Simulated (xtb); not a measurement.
xtb input (GFN2-xTB):

```bash
xtb mol.xyz --gfn 2 --sp --chrg 0 --uhf 2
```
mol.xyz:
```
3

O     -1.58087049     0.06927437     0.19064789
C     -0.63884525    -0.04486036    -0.50883688
S      1.03000221    -0.01781455     0.09548989
```

End of the output:

```
         :::::::::::::::::::::::::::::::::::::::::::::::::::::
         ::                     SUMMARY                     ::
         :::::::::::::::::::::::::::::::::::::::::::::::::::::
         :: total energy              -9.314704679490 Eh    ::
         :: gradient norm              0.018170710587 Eh/a0 ::
         :: HOMO-LUMO gap              1.987227997922 eV    ::
         ::.................................................::
         :: SCC energy                -9.370995837977 Eh    ::
         :: -> isotropic ES            0.009862942839 Eh    ::
         :: -> anisotropic ES          0.000200922849 Eh    ::
         :: -> anisotropic XC          0.000821560878 Eh    ::
         :: -> dispersion             -0.001204879750 Eh    ::
         :: repulsion energy           0.056291158487 Eh    ::
         :: add. restraining           0.000000000000 Eh    ::
         :: total charge               0.000000000000 e     ::
         :::::::::::::::::::::::::::::::::::::::::::::::::::::

           -------------------------------------------------
          |                Property Printout                |
           -------------------------------------------------

    * Orbital Energies and Occupations

         #    Occupation            Energy/Eh            Energy/eV
      -------------------------------------------------------------
         1        2.0000           -0.7713598             -20.9898
         2        2.0000           -0.7570921             -20.6015
         3        2.0000           -0.6351337             -17.2829
         4        2.0000           -0.5907577             -16.0753
         5        2.0000           -0.5898541             -16.0507
         6        2.0000           -0.5260119             -14.3135
         7        1.6402           -0.4388765             -11.9424
         8        1.3598           -0.4377820             -11.9127
Note: The following floating-point exceptions are signalling: IEEE_DENORMAL
normal termination of xtb
         9        1.0000           -0.3615623              -9.8386 (HOMO)
        10                         -0.2885330              -7.8514 (LUMO)
        11                         -0.1764616              -4.8018
        12                         -0.0405980              -1.1047
        13                         -0.0401059              -1.0913
        14                         -0.0196918              -0.5358
        15                          0.0072605               0.1976
        16                          0.3200344               8.7086
        17                          0.6457873              17.5728
      -------------------------------------------------------------
                  HL-Gap            0.0730293 Eh            1.9872 eV
             Fermi-level           -0.3816884 Eh          -10.3863 eV

     #   Z          covCN         q      C6AA      α(0)
     1   8 O        0.875    -0.187    17.850     5.665
     2   6 C        1.828     0.152    27.486     8.470
     3  16 S        0.992     0.035   137.749    19.851

 Mol. C6AA /au·bohr⁶  :        445.717264
 Mol. C8AA /au·bohr⁸  :      16605.877691
 Mol. α(0) /au        :         33.986009

Wiberg/Mayer (AO) data.
largest (>0.10) Wiberg bond orders for each atom

 ---------------------------------------------------------------------------
     #   Z sym  total        # sym  WBO       # sym  WBO       # sym  WBO
 ---------------------------------------------------------------------------
     1   8 O    2.310 --     2 C    2.155     3 S    0.155
     2   6 C    3.333 --     1 O    2.155     3 S    1.178
     3  16 S    1.334 --     2 C    1.178     1 O    0.155
 ---------------------------------------------------------------------------

Topologies differ in total number of bonds
Writing topology from bond orders to xtbtopo.mol

molecular dipole:
                 x           y           z       tot (Debye)
 q only:        0.445      -0.039      -0.207
   full:        0.271      -0.023      -0.123       0.760
molecular quadrupole (traceless):
                xx          xy          yy          xz          yz          zz
 q only:       -1.372       0.130       0.596       0.585       0.005       0.775
  q+dip:       -2.450       0.166       1.322       0.461      -0.039       1.128
   full:       -2.800       0.223       1.896       0.697      -0.146       0.904

           -------------------------------------------------
          | TOTAL ENERGY               -9.314704679490 Eh   |
          | GRADIENT NORM               0.018170710587 Eh/α |
          | HOMO-LUMO GAP               1.987227997922 eV   |
           -------------------------------------------------

------------------------------------------------------------------------
------------------------------------------------------------------------
 total:
 SCF:
```
